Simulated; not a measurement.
Two structures of C$_{2}$H$_{5}$ClO, singlet, reached by relaxing down either side of one saddle point (PBE0-D4/def2-TZVP). Energies are electronic, without zero-point energy. Program: an electronic-structure code. Basis: def2-TZVPP and def2-QZVPP. Cores are frozen in the correlated methods. Extrapolation: Hartree–Fock as exp(−7.88 √X), correlation as X^−2.97. First:

```json
{"atom": "O1", "x (Å)": "-0.6497", "y (Å)": "-1.2058", "z (Å)": "-0.8291"}
{"atom": "C2", "x (Å)": "0.0026", "y (Å)": "0.0306", "z (Å)": "-0.7280"}
{"atom": "H3", "x (Å)": "-0.6374", "y (Å)": "0.8567", "z (Å)": "-1.0660"}
{"atom": "H4", "x (Å)": "0.8690", "y (Å)": "-0.0161", "z (Å)": "-1.3950"}
{"atom": "C5", "x (Å)": "0.4999", "y (Å)": "0.3184", "z (Å)": "0.6674"}
{"atom": "Cl6", "x (Å)": "-0.8756", "y (Å)": "0.4336", "z (Å)": "1.8064"}
{"atom": "H7", "x (Å)": "1.0335", "y (Å)": "1.2675", "z (Å)": "0.7131"}
{"atom": "H8", "x (Å)": "1.1380", "y (Å)": "-0.4856", "z (Å)": "1.0322"}
{"atom": "H9", "x (Å)": "-1.3802", "y (Å)": "-1.1993", "z (Å)": "-0.2012"}
```

Second:

```csv
atom,x (Å),y (Å),z (Å)
O1,-0.5430,-2.2636,-0.2685
C2,0.2004,1.0372,-0.7006
H3,-0.8142,1.0132,-1.0781
H4,1.0100,1.1733,-1.4074
C5,0.4766,0.9164,0.5859
Cl6,-0.7306,0.7003,1.7941
H7,1.4801,0.9429,0.9914
H8,-0.0015,-1.4822,-0.4131
H9,-1.0778,-2.0375,0.4963
```

(1) Which bonds change from the first to the second?

(2) Give the saddle point's structure and its height above each. (To be estimated.)

No T1 diagnostic of these runs exceeds 0.017.

## Answers

(1) C₂H₅ClO (OCCCl) → C₂H₃Cl (C=CCl) + H₂O; bonds formed: O1–H8; bonds broken: O1–C2, C5–H8.

(2) Computed: 73.65 kcal/mol above the first and 61.63 kcal/mol above the second (CCSD(T) at an estimated basis limit (MP2 extrapolated from triple and quadruple zeta, plus CCSD(T) − MP2 in triple zeta)).
O1  (-0.172, -1.399, -0.534)
C2  (-0.010, 0.360, -0.626)
H3  (-1.022, 0.653, -0.889)
H4  (0.702, 0.395, -1.443)
C5  (0.480, 0.530, 0.694)
Cl6  (-0.652, 1.149, 1.894)
H7  (1.484, 0.903, 0.844)
H8  (0.284, -0.938, 0.458)
H9  (-1.096, -1.654, -0.398)
(Å)

For scale, one of the runs: CCSD(T)/def2-TZVPP, 205 basis functions, launched by `dft run in.yaml --threads 4 --pin off --events-out ev --progress --plain --max-ram 9574MiB`. Time: 16 s of wall clock on 4 CPU threads of an Intel Xeon 6975P-C; the host was shared. Peak host memory: 2.9 GiB.
